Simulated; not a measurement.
Al2Se3 (Cc, No. 9) was calculated with PBE-D4 (PAW).

Run with plane-wave cutoff 500 eV, scalar-relativistic PAW data made under PBE.

Computed at the level's own relaxed cell.

Task: Predict the volume per atom.

Result: 
volume per atom: 24.29 Å³/atom

Static lattice: no zero-point or thermal effects.

It cost about 5 core-minutes (a rough figure) of CPU time.
